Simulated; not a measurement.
Program: an electronic-structure code.

Input:

```yaml
crystal:
  periodic: [false, false, false]
  atoms:
    - { symbol: Si, position_ang: [-0.6693, 1.0143, -0.8929] }
    - { symbol: S, position_ang: [1.2919, 0.4063, -0.6349] }
    - { symbol: Si, position_ang: [0.7678, -1.0388, 0.8365] }
    - { symbol: H, position_ang: [-1.4776, -0.0675, -1.368] }
    - { symbol: H, position_ang: [-0.7376, 2.1216, -1.9493] }
    - { symbol: H, position_ang: [-1.2449, 1.6125, 0.3722] }
    - { symbol: H, position_ang: [2.0708, -1.7183, 1.2902] }
    - { symbol: H, position_ang: [-0.0925, -2.0256, 0.2712] }
    - { symbol: H, position_ang: [-0.5193, 1.1143, -0.8929] }
basis:
  gaussian: { orbitals: cc-pVDZ }
hamiltonian:
  xc: cam_b3lyp
  dispersion: d4
neb:
  order_check: false
  images: 5
  f_tol: 0.05
  max_iterations: 8
  initial_path: idpp
  final_atoms:
    - { symbol: Si, position_ang: [-0.6693, 1.0143, -0.8929] }
    - { symbol: S, position_ang: [1.2919, 0.4063, -0.6349] }
    - { symbol: Si, position_ang: [1.93056, 2.344, -0.03039] }
    - { symbol: H, position_ang: [-1.4776, -0.0675, -1.368] }
    - { symbol: H, position_ang: [-0.7376, 2.1216, -1.9493] }
    - { symbol: H, position_ang: [-1.2449, 1.6125, 0.3722] }
    - { symbol: H, position_ang: [3.44075, 2.25833, 0.24776] }
    - { symbol: H, position_ang: [1.26328, 2.72893, 1.16962] }
    - { symbol: H, position_ang: [1.74666, 3.33343, -1.16968] }
```

Command:

```bash
$ dft run input.yaml --threads 2 --pin off --max-ram 3072MiB --backend cpu --events-out ev --progress --plain --runs-dir out
```

Task: Is this a sound run?

Result: The last atom was typed 0.18 Å from the first. The program accepted the input, but its numbers aren't properties of this system. The run was cut off at its time limit.

```
WARN: NEB end point (image 0): max|allowed force component| = 3.670e3 eV/Å (the criterion of neb.relax_end_points is 1.000e-2). That is over neb.f_tol: it is no minimum, so the barrier can be far off. Relax it first
WARN: NEB end point (image 6): max|allowed force component| = 2.252e0 eV/Å (the criterion of neb.relax_end_points is 1.000e-2). That is over neb.f_tol: it is no minimum, so the barrier can be far off. Relax it first
NEB iter   1: max|band force component| = 8.571e1 eV/Å  barrier→ = 0.0000 eV  barrier← = 455.2145 eV  Δτ_max = 0.2000 Å  (185 SCF iters)
NEB iter   2: max|band force component| = 1.023e1 eV/Å  barrier→ = 0.0000 eV  barrier← = 455.2145 eV  Δτ_max = 0.2000 Å  (152 SCF iters)
NEB iter   3: max|band force component| = 7.694e0 eV/Å  barrier→ = 0.0000 eV  barrier← = 455.2145 eV  Δτ_max = 0.2000 Å  (148 SCF iters)
NEB iter   4: max|band force component| = 3.292e0 eV/Å  barrier→ = 0.0000 eV  barrier← = 455.2145 eV  Δτ_max = 0.1993 Å  (145 SCF iters)
NEB iter   5: max|band force component| = 1.521e0 eV/Å  barrier→ = 0.0000 eV  barrier← = 455.2145 eV  Δτ_max = 0.2000 Å  (144 SCF iters)
NEB iter   6: max|band force component| = 1.223e0 eV/Å  barrier→ = 0.0000 eV  barrier← = 455.2145 eV  Δτ_max = 0.1016 Å  (144 SCF iters)
NEB iter   7: max|band force component| = 8.844e-1 eV/Å  barrier→ = 0.0000 eV  barrier← = 455.2145 eV  Δτ_max = 0.1009 Å  (138 SCF iters)
Error: SIGTERM received: run cancelled behind 328 evaluations of the mean field
```

Run time: the CAM-B3LYP-D4/cc-pVDZ path search behind this (9 atoms in its input) was stopped at its time limit after 90 s of wall time on 2 threads of Arm Neoverse V1, with a peak memory of 0.21 GiB. The host was shared, so the time is rough. The program was a development build.
